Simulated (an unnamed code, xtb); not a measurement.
**Loss of C2H2: C4H5F → C2H3F + C2H2**

Species: C4H5F `FC1C=CC1`, singlet; C2H3F `C=CF`, singlet; C2H2 (acetylene) `C#C`, singlet. 

Shapes, held fixed at every level: PBE0-D4/def2-TZVP. Programs: unnamed code, xtb 6.7.1. The zero-point and thermal change to 298 K, harmonic and unscaled (PBE0-D4/def2-TZVP), is -14.7 kJ/mol.

```
               level                   kind  ΔH(298 K) (kJ/mol)  less CCSD(T)/CBS estimate
            GFN2-xTB         semi-empirical              +180.3                      +55.1
    SPW92/def2-TZVPP                    LDA              +198.6                      +73.4
r2SCAN-D4/def2-TZVPP               meta-GGA              +141.0                      +15.8
 BHLYP-D4/def2-TZVPP          global hybrid              +131.8                       +6.6
  PBE0-D4/def2-TZVPP          global hybrid              +164.9                      +39.7
   B2PLYP/def2-TZVPP          double hybrid              +110.9                      -14.3
  CCSD(T)/def2-TZVPP  coupled cluster or CI              +123.8                       -1.4
CCSD(T)/CBS estimate  coupled cluster or CI              +125.2                        0.0
```

The highest level, CCSD(T)/CBS estimate, gives ΔH(298 K) = +125.2 kJ/mol; the levels span +110.9 to +198.6. The column of differences is taken from that level and isn't an error. No measured value is set beside it here. The CBS estimate extrapolates MP2 from def2-TZVPP and def2-QZVPP and adds CCSD(T) − MP2 in the triple-zeta set, cores frozen.

Cost (wall time): PBE0-D4/def2-TZVP vibrational analysis in the unnamed code (3 runs), 6 s to 3.6 min each on 2 threads. The times give a sense of scale. Some hosts were shared, and the unnamed code was a development build.
